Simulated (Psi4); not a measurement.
C4H10, triplet, at the geometry of the source list (a higher spin typed on purpose: for a closed-shell molecule this is an excited state); SCAN/6-31G (Psi4).

This input is right and runs as meant.

Psi4 was given this input:
```
memory 2 GB

molecule {
0 3
C    -0.03590000    1.36340000   -0.48850000
C     0.02980000    0.12190000    0.39650000
C     1.26030000   -0.71250000    0.05250000
C    -1.23910000   -0.71120000    0.23980000
H     0.85810000    1.97080000   -0.36510000
H    -0.11450000    1.07820000   -1.53570000
H    -0.90090000    1.97170000   -0.23340000
H     0.10820000    0.44330000    1.44170000
H     2.16890000   -0.12850000    0.18190000
H     1.21320000   -1.04820000   -0.98150000
H     1.32210000   -1.58850000    0.69450000
H    -1.20550000   -1.58720000    0.88380000
H    -2.11770000   -0.12630000    0.50310000
H    -1.34700000   -1.04690000   -0.78970000
}

set {
  basis 6-31g
  reference uks
}

energy('scan')
print_variables()
```

It converges to -157.97284 Eh.

Edit:
```diff
-memory 2 GB
+memory 2 MB
```

What happens when this is run?

The memory is far too small. The program stops before any SCF cycle: `psi4.driver.p4util.exceptions.ValidationError: set_memory(): Requested 1.91 MiB (2.0 MB); minimum 250 MiB (263 MB). Please, sir, I want some more.`.

Edit:
```diff
+units bohr
 }
```

What happens when this is run?

Units bohr was typed over coordinates in ångström. The run ends without an error, but with the wrong result: -148.20413 Eh against -157.97284 Eh for the correct input (9.77 Eh). Signs: nuclear repulsion 255.58 Eh in place of 135.25 Eh; <S^2> 2.00 in place of 2.01.

Edit:
```diff
 0 3
-C    -0.03590000    1.36340000   -0.48850000
-C     0.02980000    0.12190000    0.39650000
-C     1.26030000   -0.71250000    0.05250000
-C    -1.23910000   -0.71120000    0.23980000
-H     0.85810000    1.97080000   -0.36510000
-H    -0.11450000    1.07820000   -1.53570000
-H    -0.90090000    1.97170000   -0.23340000
-H     0.10820000    0.44330000    1.44170000
-H     2.16890000   -0.12850000    0.18190000
-H     1.21320000   -1.04820000   -0.98150000
-H     1.32210000   -1.58850000    0.69450000
-H    -1.20550000   -1.58720000    0.88380000
-H    -2.11770000   -0.12630000    0.50310000
-H    -1.34700000   -1.04690000   -0.78970000
+C    -0.06784117    2.57645260   -0.92313121
+C     0.05631384    0.23035761    0.74927641
+C     2.38162183   -1.34642986    0.09921062
+C    -2.34155964   -1.34397322    0.45315632
+H     1.62157399    3.72427225   -0.68993901
+H    -0.21637364    2.03750271   -2.90205241
+H    -1.70245427    3.72597300   -0.44106208
+H     0.20446837    0.83771559    2.72441815
+H     4.09862699   -0.24282981    0.34374118
+H     2.29261573   -1.98081092   -1.85476619
+H     2.49840691   -3.00182995    1.31241479
+H    -2.27806484   -2.99937331    1.67013995
+H    -4.00187301   -0.23867241    0.95072121
+H    -2.54546109   -1.97835428   -1.49231672
 }
```

What happens when this is run?

Coordinates in bohr were typed where the program reads ångström. The run doesn't converge: `Could not converge SCF iterations in 100 iterations.`.

Edit:
```diff
   reference uks
+  scf_type ri
 }
```

What happens when this is run?

scf_type has a value that isn't offered. The program stops before any SCF cycle: `Fatal Error: RI is not a valid choice`.
